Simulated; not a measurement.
Cubic perovskite BaSnO₃ was calculated with r²SCAN+rVV10 (plane waves, PAW).

The input as run:

Input:
```yaml
crystal:
  lattice:
    - [4.0906237076, 0.0, 0.0]
    - [0.0, 4.0906237076, 0.0]
    - [0.0, 0.0, 4.0906237076]
  atoms:
    - { symbol: Ba, position: [0.0, 0.0, 0.0] }
    - { symbol: Sn, position: [0.5, 0.5, 0.5] }
    - { symbol: O, position: [0.5, 0.0, 0.5] }
    - { symbol: O, position: [0.0, 0.5, 0.5] }
    - { symbol: O, position: [0.5, 0.5, 0.0] }
basis:
  ecutwfc: 560
  ecutrho_ratio: 4
  xc_grid: 3
kpoints:
  mp_grid: { grid: [8, 8, 8] }
hamiltonian:
  xc: r2scan
  dispersion: rvv10
  pseudopotentials: { kind: paw }
scf:
  occupations: { method: fermi_dirac, width: 0.01 }
  convergence: { dr2_threshold: 0.0000000005 }
output:
  forces: true
  stress: true
  eigenvalues: true
```

### Question
How many irreducible k-points, plane waves at Γ does the program set up, and what pressure does the run end with?

### Answer
35 irreducible k-points, 2103 plane waves at Γ; P = 3.46 GPa, so the cell is compressed on average and its volume would grow at this level.

The run printed, among other lines:

```
Crystal: 5 atoms, lattice volume = 68.449 Å³
Basis set: ecut = 560 eV, 2103 PW (Γ), exchange–correlation on 96×96×96 points (27 copies of the dense FFT grid, shifted against one another)
Bands: 26, of which v1, the nominal top of the filled ones, is band 21 counted from 1 (20 counted from 0)
Symmetry: 48 space group operations
Space group: Pm-3m (ITA 221), of the structure as read, at distance tolerance 4.1e-5 Å
k-points: 35 of 512
Functional: x = r2scan, c = r2scan + rvv10(b = 11.95, C = 0.0093); τ floored in thin density (d = 2e-4 eV/Å³)
SCF iter   1: F=—  HF=-13708.474267 eV  |F-HF|=—  |Δ(HF+E_count)|=         —  Δρ=8.79e-3  dr2=4.77e-2  dr2_τ=1.92e-1
SCF iter   2: F=—  HF=-13708.619928 eV  |F-HF|=—  |Δ(HF+E_count)|=   1.46e-1  Δρ=5.33e-3  dr2=1.18e-2  dr2_τ=8.96e-4
  ...
SCF iter   7: F=—  HF=-13708.617775 eV  |F-HF|=—  |Δ(HF+E_count)|=   1.89e-8  Δρ=2.28e-6  dr2=5.08e-9  dr2_τ=5.30e-10
SCF iter   8: F=-13708.617775 eV  HF=-13708.617775 eV  |F-HF|=9.09e-12  |Δ(HF+E_count)|=  9.51e-10  Δρ=4.50e-7  dr2=1.78e-10  dr2_τ=9.39e-12
SCF 1 converged in 8 iterations: F = -13708.617775 eV  dr2 = 1.78e-10
SCF converged after 8 iterations
Free energy (F): -13708.617775 eV
Internal energy: -13708.617775 eV  (E = F + TS)
E sigma→0 (E₀):  -13708.617775 eV
Fermi energy:    11.132709 eV
--- Forces (eV/Å), atoms counted from 1 ---
  atom   1  Ba    -0.00000000     0.00000000     0.00000000
  atom   2  Sn     0.00000000    -0.00000000    -0.00000000
  atom   3  O      0.00000000    -0.00000000     0.00000000
  atom   4  O      0.00000000     0.00000000     0.00000000
  atom   5  O      0.00000000    -0.00000000     0.00000000
--- Stress (GPa, compression-positive) ---
        3.464569       0.000000       0.000000
        0.000000       3.464569       0.000000
        0.000000       0.000000       3.464569
  P = ⅓ Tr σ = 3.4646 GPa (34.646 kbar)
```

The cell is one volume of an energy–volume scan, off the minimum.

The PAW data were made under PBE.

Cost on a shared machine: roughly 13 core-seconds.

The program is a code for electronic structure.
